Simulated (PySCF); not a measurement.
2-pentanol, C₅H₁₂O.
Structure used (PBE0-D3(BJ)/def2-SVP), in Å, numbered top down from 1:
```
atom  x, y, z in Å
C1     2.3562   -0.3876   -0.8609
C2     1.2747   -0.1342    0.1766
C3    -0.1201   -0.0405   -0.4240
C4    -1.2157    0.2009    0.6009
C5    -2.5881    0.3272   -0.0412
O6    -1.1791   -0.8757    1.5133
H7     3.3527   -0.4607   -0.3994
H8     2.1739   -1.3279   -1.4059
H9     2.3955    0.4210   -1.6091
H10    1.2737   -0.9352    0.9323
H11    1.4956    0.7988    0.7253
H12   -0.1560    0.7693   -1.1730
H13   -0.3560   -0.9759   -0.9628
H14   -0.9837    1.1519    1.1275
H15   -2.6269    1.1733   -0.7442
H16   -3.3673    0.4924    0.7207
H17   -2.8379   -0.5947   -0.5888
H18   -1.8247   -0.7036    2.2053
```

The closed-shell ground state was solved at several levels (PySCF, density fitting, gas phase, non-relativistic).

```
              level  basis functions  total energy (Eh)  HOMO (eV)  LUMO (eV)  gap (eV)  dipole (D)
      PBE0/pcSseg-1              162          -272.6252      -7.71       1.27      8.98        1.57
CAM-B3LYP/def2-SVPD              219          -272.6574      -9.33       1.18     10.51        1.60
     B3LYP/pcSseg-1              162          -272.9617      -7.45       0.90      8.35        1.55
```

Question: What might B3LYP/pcJ-1 (282 basis functions) give for the same quantities?

Answer: Total energy -273.0081 Eh, HOMO -7.44 eV, LUMO 0.94 eV, gap 8.38 eV, dipole 1.58 D.

Question: Over all these levels, which gives the widest orbital gap and which the narrowest?

Answer: CAM-B3LYP/def2-SVPD (range-separated hybrid) has the widest, 10.51 eV, and B3LYP/pcSseg-1 (global hybrid, 20 % exact exchange) the narrowest, 8.35 eV. Functional and basis both differ between the two, so the spread mixes both effects.

Question: How far do the dipole and the HOMO energy spread over the levels?

Answer: The dipole runs from 1.55 to 1.60 D (mean 1.57 D) and the HOMO from -9.33 to -7.44 eV.

One conformer stands for the species.

Wall-clock times with 18 atoms in the input: PBE0/pcSseg-1 NMR shielding, 13 s; B3LYP/pcSseg-1 NMR shielding, 13 s; B3LYP/pcJ-1 indirect spin-spin coupling, 42 s; TDDFT CAM-B3LYP/def2-SVPD, 2.9 min. They ran on one thread (processor not recorded). Each time covers all that its run computed.
